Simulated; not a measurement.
Stretching the C1–N2 bond in CN (multiplicity 2 held). Energies count from the point at 1.162 Å.


Restricted levels (R-, RO-) in cc, def2 and unpolarised 6-31G sets keep to the state of the molecule at rest. Unrestricted levels (U-) break spin symmetry where that is lower. Full CI gives the lowest state of the spin. Curves can end on different states.

Correlated levels freeze the cores.

Programs: an electronic-structure code (Gaussian basis) for Hartree–Fock, density functionals and correlated methods. Values without a source in brackets are computed.

Energies in eV.

```
R (Å)  RO-HF/6-31G  RO-MP2/6-31G  U-MP2/6-31G  RO-SCS-MP2/6-31G  U-SCS-MP2/6-31G  FCI/6-31G
-----  -----------  ------------  -----------  ----------------  ---------------  ---------
0.930         5.41          6.93         5.99              6.85             5.91       6.88
1.046         0.92          1.75         1.01              1.70             0.97       1.68
1.162         0.00          0.00         0.00              0.00             0.00       0.00
1.278         0.82         -0.18         0.77             -0.12             0.79       0.06
1.395         2.33          0.26         1.88              0.41             1.90       0.90
1.569         4.64          2.13         3.45              2.31             3.44       2.56
1.743         6.82          3.73         4.63              3.96             4.51       4.00
2.034         9.30          8.51         5.47              8.49             5.39       5.29
2.324        10.64         10.54         5.47             10.40             5.37       5.87
2.673        11.71         11.47         5.43             11.30             5.32       6.10
3.138        12.64         11.70         5.41             11.54             5.30       6.18
3.719        13.34         11.20         5.41             11.09             5.30       6.21
4.649        13.93          9.66         5.42              9.64             5.31       6.23
```

Doubts at one or more of the structures used: a restricted determinant that unrestricted orbitals would lower (RO-HF/6-31G, RO-MP2/6-31G, RO-SCS-MP2/6-31G); a spin-contaminated determinant (U-MP2/6-31G, U-SCS-MP2/6-31G).

The program is a first-principles code.
